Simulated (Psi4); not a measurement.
Psi4 was given this input:
```
memory 2 GB

molecule {
1 1
C    -0.00058846   -0.06735310    0.13145175
C     0.01272709    0.42165409    1.28692893
C    -0.00916618   -0.23508926   -1.20054090
H     0.00817204   -0.08669387    2.25254432
H     0.90933867   -0.33006222   -1.78374476
H    -0.93534543   -0.29851433   -1.77583821
}

set {
  basis sto-3g
}

energy('mp2')
print_variables()
```

Problem. What does this run give for the MP2 correlation energy, number of basis functions, total energy, nuclear repulsion energy?

Solution. 
The MP2 correlation energy is -0.2015 Eh. The number of basis functions is 18 and the total energy comes out as -113.7106 Eh. The nuclear repulsion energy comes out as 53.3629 Eh.
